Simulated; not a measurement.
Si2, SMILES `[Si]=[Si]` (excited singlet) (charge 0, multiplicity 1). This singlet is an excited state, 0.49 eV above the relaxed triplet at the level composite: frozen-core CCSD(T) with HF/cc-pV5Z and the correlation energy extrapolated as X^-3 from cc-pVQZ and cc-pV5Z, plus CCSDT(Q) minus CCSD(T) in cc-pVTZ.

Cartesian coordinates (Å):
```xyz
2

Si     1.1482     0.0000     0.0000
Si    -1.1482     0.0000     0.0000
```
Charge 0, multiplicity 1.

Frozen-core energies in cc-pVTZ from the program at a geometry from B3LYP-D3(BJ)/def2-TZVP; the HF reference has <S^2> = 0.00 (restricted, and unstable towards unrestricted orbitals) and the T1 diagnostic is 0.020.

```
level    energy (Ha)
-------  -----------
HF        -577.73367
MP2       -577.90781
CCSD      -577.94339
CCSD(T)   -577.95660
```

### Question
Estimate the energies of CCSDT and CCSDT(Q), and give each level's difference from CCSDT(Q).

### Answer

```tsv
level	energy (Ha)	difference from CCSDT(Q) (mHa)
MP2	-577.90781	54.17
CCSD	-577.94339	18.59
CCSD(T)	-577.95660	5.37
CCSDT	-577.95923	2.74
CCSDT(Q)	-577.96198	0.00
```
